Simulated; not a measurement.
Telling isomers of C2H3FS apart by their spectra

These gas-phase data were calculated for one isomer of C2H3FS at PBE0-D3(BJ)/def2-SVP (harmonic, unscaled wavenumbers; equilibrium rotational constants with average atomic masses):

| Quantity | Value |
| --- | --- |
| rotational constants | 12.91, 5.031, 4.077 GHz |
| all wavenumbers above 1500 cm⁻¹ | 3238, 3182, 3133 |

Candidates:

(1) `F[C@@H]1CS1`, a singlet
(2) `F/C=C\S`, a singlet
(3) `CC(F)=S`, a singlet

Which structure fits? Where the bands don't settle it, estimate the moments of inertia from typical bond lengths.

Candidate (1). No mode falls between 2500 and 2800 cm⁻¹, where the S–H stretch of (2) would stand. The rotational constants decide the rest: (3) would give 10.26, 4.966, 3.418 GHz.

The same quantities for all candidates:

```tsv
	rotational constants (GHz)	wavenumbers above 1500 cm⁻¹	E above the lowest, PBE0-D3(BJ)/def2-SVP (kcal/mol)
(1)	12.91, 5.031, 4.077	3238, 3182, 3133	10.0
(2)	16.04, 3.638, 2.965	3255, 3236, 2722, 1741	12.4
(3)	10.26, 4.966, 3.418	3223, 3142, 3060	0.0
```

Each candidate is one conformer. Programs: an electronic-structure code.

Cost: 6 timed runs behind this (inputs of 7 atoms) took 6.9 to 38 s of wall time each (median 31 s), on one thread of Intel Xeon 6975P-C (Granite Rapids). Launch command: `dft run input.yaml --threads 1 --pin off --max-ram 2610MiB --events-out events.jsonl --progress --plain --runs-dir runs`. The hosts were shared, so the times are rough. The program was a development build.
